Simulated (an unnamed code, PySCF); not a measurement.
Wanted: the gas-phase enthalpy of formation of [SiH3][SiH2][SiH]([SiH3])[SiH3] at 298 K. Reaction (SMILES): [SiH3][SiH2][SiH]([SiH3])[SiH3] + 3 [SiH4] (SiH4) -> 4 [SiH3][SiH3]; bond separation energy.

Each molecule is optimised on its own at B3LYP-D3(BJ)/def2-TZVP (unnamed code), one conformer each, not searched for the lowest. Cores are frozen in the correlated levels unless marked. Open shells are spin-unrestricted. No spin-orbit coupling. No relativistic terms. CBS marks a two-point X^-3 extrapolation of the correlation energy; Hartree-Fock from the larger set. [CCSD(T)-MP2]/basis is that difference in the basis named. Thermal terms are rigid-rotor harmonic-oscillator values from B3LYP-D3(BJ) frequencies (unnamed code or PySCF) at 298.15 K and 1 atm. 1 Eh = 627.5095 kcal/mol. PBE is always shown; the other two functionals were drawn at random. The atomisation route leaves out scalar relativity and anharmonic zero-point terms, the atoms' spin-orbit terms, and in the frozen-core level the core correlation. Atomic data: G2/97 table in ASE, which holds older values for B and Si.

Tabulated enthalpies of formation of the partners: [SiH3][SiH3] 19.1 kcal/mol, G2/97 table; [SiH4] (SiH4) 8.2 kcal/mol, G2/97 table. G2/97 and CRC values are older and not checked against later work.

```
level                                                                   computed ΔH of the reaction (kcal/mol)  ΔHf by atomisation and measured atoms (kcal/mol)
----------------------------------------------------------------------  --------------------------------------  ------------------------------------------------
PBE/def2-TZVPD (unnamed code)                                                                                    3.4                                              63.9
B3LYP-D3(BJ)/def2-TZVPD (unnamed code + dftd3)                                                                   6.5                                              32.5
PBE0-D4/def2-TZVPD (unnamed code + dftd4)                                                                        6.1                                              48.7
RI-MP2/CBS(cc-pV(T+d)Z,cc-pV(Q+d)Z)+[CCSD(T)-MP2]/cc-pV(T+d)Z (unnamed code)                                     6.3                                              31.0
```

### Question
Derive ΔHf from the reaction at each level, and compare how far the levels part by the two routes.

### Answer

The partners sum to 51.8 kcal/mol (products minus other reactants), so ΔHf = (51.8 - ΔH):
- PBE/def2-TZVPD: 48.4
- B3LYP-D3(BJ)/def2-TZVPD: 45.3
- PBE0-D4/def2-TZVPD: 45.7
- RI-MP2/CBS(cc-pV(T+d)Z,cc-pV(Q+d)Z)+[CCSD(T)-MP2]/cc-pV(T+d)Z: 45.5
All levels span 3.1 kcal/mol by the reaction and 32.9 by atomisation; without PBE they span 0.4 and 17.7. The target has no sound value in the tables used.
